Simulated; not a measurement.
in.yaml

```yaml
crystal:
  periodic: [false, false, false]
  atoms:
    - {symbol: Al, position_ang: [0.000000, 0.000000, 0.628212]}
    - {symbol: Al, position_ang: [0.000000, 0.000000, -5.095797]}
    - {symbol: H, position_ang: [0.000000, 0.000000, 4.467586]}
basis:
  gaussian: {orbitals: STO-3G}
magnetization: {spin_polarized: true, initial_magnetization: 3}
correlation: {method: bccd_t, electrons: outside_noble_gas}
output: {forces: true}
```

```sh
$ dft run in.yaml --threads 1 --pin off --events-out ev --progress --plain --max-ram 2393MiB
```

Roughly how long does this take on 1 thread of Intel Xeon 6975P-C, shared host, and how much host memory?

1.1 s wall and 0.2 GiB.

```
188 factors; integrals over basis functions are off by at most 1.5e-5 eV
mean field evaluation 1: about -13008.0418 eV, gradient 2.3e0 eV
mean field evaluation 2: about -13008.0422 eV, gradient 2.3e0 eV
mean field evaluation 4: about -13009.0369 eV, gradient 5.1e0 eV
mean field evaluation 8: about -13009.0370 eV, gradient 5.1e0 eV
mean field evaluation 16: about -13012.0342 eV, gradient 6.8e-7 eV
mean field evaluation 32: about -13008.0630 eV, gradient 2.6e-6 eV
mean field evaluation 64: about -13012.0315 eV, gradient 4.1e-2 eV
mean field evaluation 96: about -13012.0313 eV, gradient 5.4e-4 eV
mean field evaluation 128: about -13012.0342 eV, gradient 5.0e-4 eV
mean field evaluation 160: about -13010.0828 eV, gradient 5.7e0 eV
...
cycle  20  -1.39094213 eV  change   -1.3e-9 eV  update   2.6e-9
cycle  21  -1.39094213 eV  change   -2.7e-9 eV  update   1.9e-9
cycle  22  -1.39094213 eV  change    1.8e-9 eV  update   6.0e-9
cycle  23  -1.39094213 eV  change  -7.3e-10 eV  update   1.4e-9
cycle  24  -1.39094213 eV  change    1.2e-9 eV  update   5.8e-9
cycle  25  -1.39094213 eV  change   1.4e-10 eV  update   1.6e-9
cycle  26  -1.39094213 eV  change  -5.7e-11 eV  update   1.6e-9
cycle   1  -1.39094215 eV  update   2.3e-8
cycle   2  -1.39094217 eV  change   -1.9e-8 eV  update   1.1e-8
cycle   3  -1.39094217 eV  change    1.1e-9 eV  update  5.0e-10
perturbative correction -0.00000956 eV, -0.0000003514 hartree
the calculation of the forces begins
Total energy: -13013.42512121 eV, -478.2345523883 hartree
Atom 0 at     0.000000     0.000000     0.628212 Å, force     0.000000     0.000000     0.000781 eV/Å
Atom 1 at     0.000000     0.000000    -5.095797 Å, force     0.000000    -0.000000     0.002580 eV/Å
Atom 2 at     0.000000     0.000000     4.467586 Å, force     0.000000     0.000000    -0.003361 eV/Å
Dipole moment:     0.000000     0.000000    -0.003710 e Å
```

Forces (eV/Å):
```
Al   0.000  0.000  0.001
Al   0.000  0.000  0.003
H    0.000  0.000 -0.003
```
